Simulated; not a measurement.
**Nudged elastic band run: AlH7Si**

The input (input.yaml):

```yaml
crystal:
  periodic: [false, false, false]
  atoms:
    - { symbol: Al, position_ang: [-0.033326, 0.289155, 0.142692] }
    - { symbol: H, position_ang: [0.471475, 1.138723, 1.397342] }
    - { symbol: H, position_ang: [1.042828, -0.446064, -0.787388] }
    - { symbol: H, position_ang: [-1.54546, 0.396867, -0.358171] }
    - { symbol: Si, position_ang: [0.14508, -2.76999, 1.123278] }
    - { symbol: H, position_ang: [-0.240063, -3.275375, -0.226899] }
    - { symbol: H, position_ang: [1.623996, -2.724522, 1.313878] }
    - { symbol: H, position_ang: [-0.524726, -3.549442, 2.21199] }
    - { symbol: H, position_ang: [-0.397902, -1.353053, 1.275179] }
basis:
  gaussian: { orbitals: def2-SVP }
hamiltonian:
  xc: blyp
  dispersion: d4
neb:
  order_check: false
  images: 7
  f_tol: 0.03
  max_iterations: 60
  final_atoms:
    - { symbol: Al, position_ang: [-0.0886276, -0.54956659, -0.1511607] }
    - { symbol: H, position_ang: [0.13786785, 0.77867271, 1.66290214] }
    - { symbol: H, position_ang: [1.17825766, 0.23920899, -0.71772218] }
    - { symbol: H, position_ang: [-1.55066155, 0.05158581, -0.37386483] }
    - { symbol: Si, position_ang: [0.16046317, -2.83012625, 0.77287641] }
    - { symbol: H, position_ang: [-0.30435766, -3.85442356, -0.2302526] }
    - { symbol: H, position_ang: [1.58243127, -3.17123311, 1.13097355] }
    - { symbol: H, position_ang: [-0.67104353, -3.03171832, 2.01422489] }
    - { symbol: H, position_ang: [0.09757239, 0.07389932, 1.98392432] }
  initial_path:
    images:
      - { positions_ang: [[-0.033326, 0.289155, 0.142692], [0.471475, 1.138723, 1.397342], [1.042828, -0.446064, -0.787388], [-1.54546, 0.396867, -0.358171], [0.14508, -2.76999, 1.123278], [-0.240063, -3.275375, -0.226899], [1.623996, -2.724522, 1.313878], [-0.524726, -3.549442, 2.21199], [-0.397902, -1.353053, 1.275179]] }
      - { positions_ang: [[-0.03458724, 0.21456998, 0.10356124], [0.34211845, 0.85646219, 1.52202169], [1.11089668, -0.32859868, -0.78774829], [-1.50550837, 0.2832564, -0.46831438], [0.14443756, -2.69758757, 1.05181919], [-0.33458971, -3.2959671, -0.18206442], [1.60378198, -2.76649055, 1.1963513], [-0.49266975, -3.30463386, 2.20683438], [-0.29197761, -1.25471181, 1.44944029]] }
      - { positions_ang: [[-0.03584848, 0.13998496, 0.06443049], [0.21276191, 0.57420137, 1.64670138], [1.17896536, -0.21113335, -0.78810858], [-1.46555675, 0.16964581, -0.57845775], [0.14379513, -2.62518513, 0.98036037], [-0.42911642, -3.31655921, -0.13722985], [1.58356796, -2.8084591, 1.07882461], [-0.4606135, -3.05982572, 2.20167875], [-0.18605322, -1.15637063, 1.62370157]] }
      - { positions_ang: [[-0.03710973, 0.06539994, 0.02529973], [0.08340536, 0.29194056, 1.77138108], [1.24703405, -0.09366803, -0.78846887], [-1.42560512, 0.05603521, -0.68860113], [0.14315269, -2.5527827, 0.90890156], [-0.52364313, -3.33715131, -0.09239527], [1.56335394, -2.85042765, 0.96129791], [-0.42855725, -2.81501758, 2.19652313], [-0.08012883, -1.05802944, 1.79796286]] }
      - { positions_ang: [[-0.03837097, -0.00918508, -0.01383102], [-0.04595119, 0.00967974, 1.89606077], [1.31510273, 0.02379729, -0.78882916], [-1.38565349, -0.05757538, -0.79874451], [0.14251026, -2.48038026, 0.83744275], [-0.61816984, -3.35774341, -0.0475607], [1.54313993, -2.8923962, 0.84377121], [-0.39650099, -2.57020944, 2.19136751], [0.02579557, -0.95968825, 1.97222415]] }
      - { positions_ang: [[-0.05093513, -0.14428046, -0.04816344], [3.57e-06, 0.20192799, 1.83777111], [1.28089146, 0.07765022, -0.77105242], [-1.42690551, -0.03028508, -0.69252459], [0.14699849, -2.56781676, 0.82130116], [-0.53971679, -3.48191345, -0.09323367], [1.55296276, -2.96210543, 0.9155718], [-0.46513663, -2.68558666, 2.14708186], [0.04373977, -0.70129136, 1.97514919]] }
      - { positions_ang: [[-0.06349928, -0.27937584, -0.08249586], [0.04595833, 0.39417623, 1.77948145], [1.24668019, 0.13150314, -0.75327567], [-1.46815752, -0.00299479, -0.58630467], [0.15148672, -2.65525326, 0.80515958], [-0.46126375, -3.60608349, -0.13890665], [1.5627856, -3.03181465, 0.98737238], [-0.53377226, -2.80096388, 2.1027962], [0.06168398, -0.44289447, 1.97807424]] }
      - { positions_ang: [[-0.07606344, -0.41447121, -0.11682828], [0.09191309, 0.58642447, 1.7211918], [1.21246893, 0.18535607, -0.73549893], [-1.50940954, 0.02429551, -0.48008475], [0.15597494, -2.74268975, 0.789018], [-0.38281071, -3.73025353, -0.18457963], [1.57260843, -3.10152388, 1.05917296], [-0.6024079, -2.9163411, 2.05851055], [0.07962819, -0.18449757, 1.98099928]] }
      - { positions_ang: [[-0.0886276, -0.54956659, -0.1511607], [0.13786785, 0.77867271, 1.66290214], [1.17825766, 0.23920899, -0.71772218], [-1.55066155, 0.05158581, -0.37386483], [0.16046317, -2.83012625, 0.77287641], [-0.30435766, -3.85442356, -0.2302526], [1.58243127, -3.17123311, 1.13097355], [-0.67104353, -3.03171832, 2.01422489], [0.09757239, 0.07389932, 1.98392432]] }
```

Launched with:

```bash
$ dft run input.yaml --threads 1 --pin off --max-ram 2048MiB --backend cpu --events-out ev --progress --plain --runs-dir out
```

Output, in part (warnings, iteration lines, the closing report on the highest movable image, with atoms numbered from 0):

```
NEB end point (image 0): max|allowed force component| = 1.682e-2 eV/Å (the criterion of neb.relax_end_points is 1.000e-2)
NEB end point (image 8): max|allowed force component| = 1.162e-2 eV/Å (the criterion of neb.relax_end_points is 1.000e-2)
NEB iter   1: max|band force component| = 1.866e0 eV/Å  barrier→ = 2.2914 eV  barrier← = 2.0022 eV  Δτ_max = 0.2000 Å  (207 SCF iters)
NEB iter   2: max|band force component| = 1.468e0 eV/Å  barrier→ = 1.4555 eV  barrier← = 1.1663 eV  Δτ_max = 0.2000 Å  (173 SCF iters)
NEB iter   3: max|band force component| = 1.027e0 eV/Å  barrier→ = 1.2135 eV  barrier← = 0.9244 eV  Δτ_max = 0.2000 Å  (174 SCF iters)
NEB iter   4: max|band force component| = 2.088e0 eV/Å  barrier→ = 1.2551 eV  barrier← = 0.9660 eV  Δτ_max = 0.1002 Å  (179 SCF iters)
NEB iter   5: max|band force component| = 1.066e0 eV/Å  barrier→ = 0.9733 eV  barrier← = 0.6841 eV  Δτ_max = 0.0940 Å  (173 SCF iters)
NEB iter   6: max|band force component| = 6.818e-1 eV/Å  barrier→ = 0.9586 eV  barrier← = 0.6695 eV  CI = image 5  Δτ_max = 0.1006 Å  (174 SCF iters)
NEB iter   7: max|band force component| = 5.981e-1 eV/Å  barrier→ = 1.0974 eV  barrier← = 0.8083 eV  CI = image 5  Δτ_max = 0.1024 Å  (172 SCF iters)
NEB iter   8: max|band force component| = 5.294e-1 eV/Å  barrier→ = 1.1273 eV  barrier← = 0.8382 eV  CI = image 5  Δτ_max = 0.0983 Å  (170 SCF iters)
NEB iter   9: max|band force component| = 1.997e-1 eV/Å  barrier→ = 1.1213 eV  barrier← = 0.8322 eV  CI = image 5  Δτ_max = 0.0853 Å  (174 SCF iters)
NEB iter  10: max|band force component| = 7.871e-2 eV/Å  barrier→ = 1.1061 eV  barrier← = 0.8170 eV  CI = image 5  Δτ_max = 0.0202 Å  (174 SCF iters)
NEB iter  11: max|band force component| = 4.184e-2 eV/Å  barrier→ = 1.1053 eV  barrier← = 0.8161 eV  CI = image 5  Δτ_max = 0.0303 Å  (159 SCF iters)
NEB iter  12: max|band force component| = 2.691e-2 eV/Å  barrier→ = 1.1043 eV  barrier← = 0.8152 eV  CI = image 5  Δτ_max = 0.0545 Å  (170 SCF iters)
NEB iter  13: max|band force component| = 1.545e-1 eV/Å  barrier→ = 1.1020 eV  barrier← = 0.8129 eV  CI = image 5  Δτ_max = 0.1298 Å  (26 SCF iters)
NEB iter  14: max|band force component| = 6.536e-2 eV/Å  barrier→ = 1.0997 eV  barrier← = 0.8106 eV  CI = image 5  Δτ_max = 0.0735 Å  (170 SCF iters)
NEB iter  15: max|band force component| = 1.073e-1 eV/Å  barrier→ = 1.0972 eV  barrier← = 0.8081 eV  CI = image 5  Δτ_max = 0.0368 Å  (171 SCF iters)
NEB iter  16: max|band force component| = 5.123e-2 eV/Å  barrier→ = 1.0958 eV  barrier← = 0.8067 eV  CI = image 5  Δτ_max = 0.0734 Å  (170 SCF iters)
NEB iter  17: max|band force component| = 6.995e-2 eV/Å  barrier→ = 1.0942 eV  barrier← = 0.8051 eV  CI = image 5  Δτ_max = 0.0368 Å  (172 SCF iters)
NEB iter  18: max|band force component| = 5.156e-2 eV/Å  barrier→ = 1.0933 eV  barrier← = 0.8042 eV  CI = image 5  Δτ_max = 0.0368 Å  (167 SCF iters)
NEB iter  19: max|band force component| = 4.276e-2 eV/Å  barrier→ = 1.0926 eV  barrier← = 0.8035 eV  CI = image 5  Δτ_max = 0.0326 Å  (168 SCF iters)
NEB iter  20: max|band force component| = 2.868e-2 eV/Å  barrier→ = 1.0922 eV  barrier← = 0.8031 eV  CI = image 5  Δτ_max = 0.0195 Å  (161 SCF iters)
NEB iter  21: max|band force component| = 5.725e-2 eV/Å  barrier→ = 1.0919 eV  barrier← = 0.8028 eV  CI = image 5  Δτ_max = 0.0368 Å  (27 SCF iters)
NEB iter  22: max|band force component| = 1.553e-2 eV/Å  barrier→ = 1.0918 eV  barrier← = 0.8027 eV  CI = image 5  Δτ_max = 0.0000 Å  (333 SCF iters)
Total energy: -14581.19480380 eV, -535.8490255510 hartree
Atom 0 at    -0.121790    -0.123928    -0.006251 Å, force    -0.000643    -0.000150    -0.000245 eV/Å
Atom 1 at     0.244525     0.377597     1.604006 Å, force     0.000851    -0.000223     0.000032 eV/Å
Atom 2 at     1.166108     0.083427    -0.899585 Å, force    -0.000686     0.000145    -0.000774 eV/Å
Atom 3 at    -1.676708     0.041629    -0.239310 Å, force    -0.000230     0.000206     0.001099 eV/Å
Atom 4 at     0.153853    -2.589435     0.979469 Å, force    -0.003077     0.000208     0.000530 eV/Å
Atom 5 at    -0.207814    -3.316768    -0.288920 Å, force     0.001856     0.000208    -0.000243 eV/Å
Atom 6 at     1.546389    -2.994347     1.367729 Å, force     0.000608     0.000054     0.001825 eV/Å
Atom 7 at    -0.806001    -3.025237     2.049069 Å, force    -0.000356    -0.000380    -0.001381 eV/Å
Atom 8 at     0.243340    -0.746638     1.525693 Å, force     0.001677    -0.000067    -0.000844 eV/Å
Dipole moment:     0.010380     0.011867     0.048087 e Å
```

It converged. The band force fell under the threshold earlier too, but the program's further tests of the path sent the band on. A vibrational analysis at the climbing image gives one clearly imaginary mode, 1075i cm⁻¹: a first-order saddle point. The orbitals stay closed-shell, which can raise the energy where a bond breaks towards radicals; this wasn't checked here.

Final band (atoms are numbered from 1 in the order of the input):

| image | path coordinate (Å) | energy (kJ/mol) | Al1–H2 (Å) | Si5–H9 (Å) | Al1–Si5 (Å) |
| --- | --- | --- | --- | --- | --- |
| 0 | 0.00 | 0.0 | 1.60 | 1.52 | 3.22 |
| 1 | 0.49 | 0.2 | 1.60 | 1.52 | 3.23 |
| 2 | 0.98 | 0.7 | 1.60 | 1.52 | 3.27 |
| 3 | 1.47 | 7.8 | 1.59 | 1.52 | 3.14 |
| 4 | 1.96 | 48.7 | 1.61 | 1.60 | 2.90 |
| 5 | 2.45 | 105.3 | 1.73 | 1.92 | 2.67 |
| 6 | 2.99 | 54.2 | 2.00 | 2.37 | 2.49 |
| 7 | 3.53 | 29.5 | 2.21 | 2.84 | 2.47 |
| 8 | 4.07 | 27.9 | 2.26 | 3.15 | 2.47 |

Time of the run: 2.1 min on 1 thread of Intel(R) Xeon(R) 6975P-C (Granite Rapids) (shared host), peak memory 0.14 GiB.
